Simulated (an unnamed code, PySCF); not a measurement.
The pair A = H2O (SMILES O) (first 3 atoms), B = ClF (SMILES FCl); geometry from B3LYP-D3(BJ)/def2-TZVP.
(charge 0, multiplicity 1):
```xyz
5

O     -0.329     0.464     0.027
H     -0.715    -0.333    -0.355
H      0.547     0.550    -0.368
F      0.388    -0.502     3.966
Cl     0.085    -0.093     2.376
```

Correlated levels freeze the cores. Rows in 6-31G* carry no dispersion term and start afresh at each structure (6-31G* with six Cartesian d functions). MP2/6-31G* freezes PySCF's default core.

Programs: unnamed code (Gaussian orbitals); PySCF for 6-31G* rows. Each number belongs to the level named beside it.

Total energies (hartree), monomers frozen at their geometry in the pair:

```
structure              HF/aug-cc-pV(T+d)Z    MP2/6-31G*  MP2/aug-cc-pV(D+d)Z
---------------------  ------------------  ------------  -------------------
AB                           -634.9665777  -635.3346278         -635.4953008
A in the pair's basis         -76.0601239   -76.1997460          -76.2616300
B in the pair's basis        -558.9028724  -559.1277806         -559.2261524
A                             -76.0600461   -76.1967244          -76.2608070
B                            -558.9027251  -559.1269156         -559.2252763
```

**Question.** Work out the interaction energy without and with the counterpoise correction, and the superposition error, for each level.

**Answer.** 
E(AB) − E(A) − E(B), times 627.509 kcal/mol, with the monomers in their own basis and then in the pair's basis:
- HF/aug-cc-pV(T+d)Z: -2.39 uncorrected, -2.25 corrected; the monomers gain 0.14 kcal/mol from borrowed functions
- MP2/6-31G*: -6.89 uncorrected, -4.46 corrected; the monomers gain 2.44 kcal/mol from borrowed functions
- MP2/aug-cc-pV(D+d)Z: -5.78 uncorrected, -4.72 corrected; the monomers gain 1.07 kcal/mol from borrowed functions

The unnamed code is a program for electronic structure.
